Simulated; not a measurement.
The gradient vanishes at this geometry of [SiH4]+ (point group very nearly C3v).

```xyz
5

Si    -0.3260     0.0462    -0.0659
H     -0.0780     1.2707    -0.8370
H     -0.6820     0.1410     1.3553
H      1.5377    -0.2185     0.3107
H     -0.4516    -1.2396    -0.7631
```
Charge +1, spin multiplicity 2.

**Question.** A frequency calculation with frozen-core CCSD(T)/def2-TZVP, unrestricted follows. What does it show?

**Answer.** Minimum. Modes (cm⁻¹): 266, 267, 821, 857, 938, 938 (the lowest ones). Another start of this set ends 15.6 kcal/mol lower at this level (bonds 1 H–H, 2 H–Si: SiH2+ with H2 bound side-on; Cs). At this point <S²> of the reference = 0.75.
